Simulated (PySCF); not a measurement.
A side-by-side comparison of computed properties.

First species: methyl formate, C2H4O2.
InChI=1S/C2H4O2/c1-4-2-3/h2H,1H3

Second species: C₄H₉F₃N₂Si.
InChI=1S/C4H9F3N2Si/c1-2-3(9-10-8)4(5,6)7/h2,8,10H2,1H3/b9-3-

Levels: PBE0/pcSseg-1 for dipole moment, HOMO energy, LUMO energy and HOMO–LUMO gap; GFN2-xTB for rotational constant A and rotational constant C. Geometries: GFN2-xTB. Each structure is a single optimised conformer of the isolated species, non-relativistic unless stated. Electronic properties by PySCF.

The conformers computed, where there is a choice (atom-mapped SMILES and torsion angles):
- `[CH3:1][O:2][CH:3]=[O:4]`: C1–O2–C3–O4 0°
- `[CH3:1][CH2:2]/[C:3](=[N:4]/[SiH2:5][NH2:6])[C:7]([F:8])([F:9])[F:10]`: C1–C2–C3–N4 0°, C3–N4–Si5–N6 -138°, C2–C3–C7–F8 -114°, H–N6–Si5–N4 -175°, H–N6–Si5–N4 -37°

Task: Which has the higher rotational constant A?

Result: The first: 21.068 GHz against 1.332 GHz, a difference of 19.736 GHz.

Task: Which of the two has the higher LUMO energy, and by how much?

Result: The first: 0.28 eV against -1.14 eV, a difference of 1.42 eV.

Task: Which of the two has the higher HOMO energy, and by how much?

Result: The second: -7.37 eV against -8.31 eV, a difference of 0.94 eV.

Task: Which of the two has the higher HOMO–LUMO gap, and by how much?

Result: The first: 8.59 eV against 6.23 eV, a difference of 2.36 eV.

Task: Which of the two has the higher dipole moment, and by how much?

Result: The first: 2.05 D against 1.99 D, a difference of 0.06 D.

Task: Which of the two has the higher rotational constant C, and by how much?

Result: The first: 5.263 GHz against 0.610 GHz, a difference of 4.653 GHz.

On the first: The dipole equals about 6.8 × 10⁻³⁰ C·m (1 D = 3.33564 × 10⁻³⁰ C·m).

On the second: A dipole of 1.99 D is allowed in C1, and pure rotational transitions are dipole-allowed. In atomic units the dipole is 0.78 e·bohr (1 au = 2.5417 D).

Timing: of two timed runs behind this (PBE0/pcSseg-1 NMR shielding; inputs of 8 to 19 atoms), the shorter took 4.3 s of wall time and the longer 83 s, on one thread of Arm Neoverse N1 (where recorded). Some hosts were shared with other jobs, which can slow a run.
